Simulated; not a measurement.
System: antifluorite Na2Se. Method: revPBE (PAW).

Settings: plane-wave cutoff 520 eV, 8×8×8 k mesh, Fermi–Dirac smearing 0.01 eV, scalar-relativistic PAW data made under PBE.

Cell (relaxed at this level):

```xyz
3
Lattice="0.0000 3.4759 3.4759 3.4759 0.0000 3.4759 3.4759 3.4759 0.0000" Properties=species:S:1:pos:R:3 pbc="T T T"
Na     1.7379     1.7379     1.7379
Na     5.2138     5.2138     5.2138
Se     0.0000     0.0000     0.0000
```

Question: What does this level give for the bulk modulus, band gap and pressure derivative B′ of the bulk modulus?

Answer: 
* **bulk modulus**: 21.5 GPa
* **band gap**: 2.07 eV (direct)
* **pressure derivative B′ of the bulk modulus**: 4.2

Note: the volume lies 6 % above that of the published cell.

Spin–orbit coupling is not included.

Static lattice: no zero-point or thermal effects.

The program is a quantum-chemistry and plane-wave code.
